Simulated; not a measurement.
The first iterations of a band of CH2NO (5 atoms, charge -1, multiplicity 1).

Method: RKS CAM-B3LYP-D4/def2-SVP.

* movable images: 7
* climbing image: yes
* spring: 5.0 eV/Å²
* optimiser: quadratic models (default)
* start path: through a guess of the saddle point
* force threshold: 0.05 eV/Å
* iteration limit: 60
* end points: relaxed

Image 0:

```xyz
5
Properties=species:S:1:pos:R:3
N -0.080 0.076 -1.005
C 0.226 -0.207 0.241
O 1.084 -0.992 0.680
H -0.838 0.767 -0.962
H -0.392 0.356 1.045
```

Image 8:

```xyz
5
Properties=species:S:1:pos:R:3
N -0.079 0.075 -1.138
C -0.261 0.239 0.132
O 0.667 -0.611 0.836
H -0.765 0.702 -1.577
H 0.439 -0.404 1.746
```

| iteration | highest image above the first end (eV) | largest band force component (eV/Å) |
| --- | --- | --- |
| 1 | 3.500 | 5.239 |
| 2 | 3.130 | 1.812 |

Task: Does the band converge within its limit, and where does its top end?

Result: The forces met the threshold. It ended after 7 iterations with the highest image 3.147 eV above the first end. A vibrational analysis at the climbing image gives one clearly imaginary mode, 1869i cm⁻¹: a first-order saddle point. The orbitals stay closed-shell, which can raise the energy where a bond breaks towards radicals; this wasn't checked here. Limits of this set-up: an anion without diffuse functions, the dipole of an ion depends on the origin.

Time of the run: 46 s on 1 CPU thread of a shared host.
